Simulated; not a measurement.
The molecule SO, multiplicity 3 (the spin of the measured ground state).

D_e counts from the fitted minimum to each atom's lowest state at the same level, without counterpoise.

Correlated levels freeze the cores.

Programs: an electronic-structure code with Gaussian orbitals.

Q: One of these levels gives 4.973 eV for the bond energy D_e. Which?
A. r2SCAN/def2-TZVPP
B. CCSD/def2-QZVPP
C. SVWN5/def2-TZVPP

A: B, CCSD/def2-QZVPP. The others give 7.227 (SVWN5/def2-TZVPP), 5.728 (r2SCAN/def2-TZVPP)
